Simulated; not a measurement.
The input, for the program:

```yaml
crystal:
  periodic: [false, false, false]
  atoms:
    - {symbol: C, position_ang: [-1.268489, 0.000000, 0.000000]}
    - {symbol: H, position_ang: [-1.631695, 1.027301, 0.000000]}
    - {symbol: H, position_ang: [-1.631695, -0.513650, 0.889668]}
    - {symbol: H, position_ang: [-1.631695, -0.513650, -0.889669]}
    - {symbol: H, position_ang: [0.145511, 0.000000, 0.000000]}
    - {symbol: N, position_ang: [1.429511, 0.000000, 0.000000]}
basis:
  gaussian: {orbitals: cc-pVDZ, fitting: {mean_field: def2-universal-jkfit}}
magnetization: {spin_polarized: false, initial_magnetization: 3}
correlation: {active_space: {ras: {orbitals: [5, 3, 38], electrons: 13, max_holes: 2, max_particles: 2}, fixed_orbitals: true}}
accuracy: high
```

```sh
$ dft run in.yaml --threads 1 --pin off --events-out ev --progress --plain --max-ram 2393MiB
```

The program prints:

```
224 factors; integrals over basis functions are off by at most 2.6e-1 eV
mean field evaluation 1: about -2569.9346 eV, gradient 1.8e1 eV
mean field evaluation 2: about -2570.8764 eV, gradient 1.1e1 eV
mean field evaluation 4: about -2571.3616 eV, gradient 8.6e-1 eV
mean field evaluation 8: about -2571.4058 eV, gradient 2.4e-3 eV
mean field -2571.40582034 eV, -94.4974209360 hartree, gradient 1.7e-8 eV, S^2 3.750000; 0 other end points of the search recorded, 0 dependent functions left out
reference -2571.40582034 eV, -94.4974209360 hartree; 10, 7 occupied and 38, 41 virtual orbitals, 224 factors
state -2579.03681021 eV, -94.7778546414 hartree
Total energy: -2579.03681021 eV, -94.7778546414 hartree
```

Natural occupations: 1.9795 1.9758 1.9692 1.9692 1.9563 0.9972 0.9949 0.9949 0.0302 0.0166 0.0166 0.0144 0.0078 0.0074 0.0074 0.0065 0.0059 0.0059 0.0045 0.0045 0.0043 0.0036 0.0036 0.0033.

Ran on 1 thread of Intel Xeon Platinum 8259CL, shared host: 25 s wall, 0.17 GiB peak host memory.
